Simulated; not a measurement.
We consider rock-salt RbI, described by LC-ωPBE (PAW).

Numerical settings: plane-wave cutoff 460 eV, 6×6×6 k mesh, Fermi–Dirac smearing 0.01 eV, scalar-relativistic PAW data made under PBE.

On both sides of the equilibrium volume: at 49.394 Å³/atom the pressure is 0.30 GPa and the direct gap at Γ 9.732 eV; at 51.927 Å³/atom they are -0.21 GPa and 9.618 eV. The fitted bulk modulus is 10.2 GPa.

Work out the volume deformation potential of this gap and its pressure coefficient, in two ways.

a_V = dE_g/d ln V = (9.618 − 9.732)/ln(51.927/49.394) = -2.28 eV. Since dP = −B d ln V, dE_g/dP = −a_V/B = 224 meV/GPa. Straight from the pressures: (9.732 − 9.618)/(0.30 − (-0.21)) = 224 meV/GPa. At this level and over this range the gap at Γ widens under pressure.

Spin–orbit coupling is not included; with these elements it can move the gap by several tenths of an eV or more.

The program is a first-principles code.
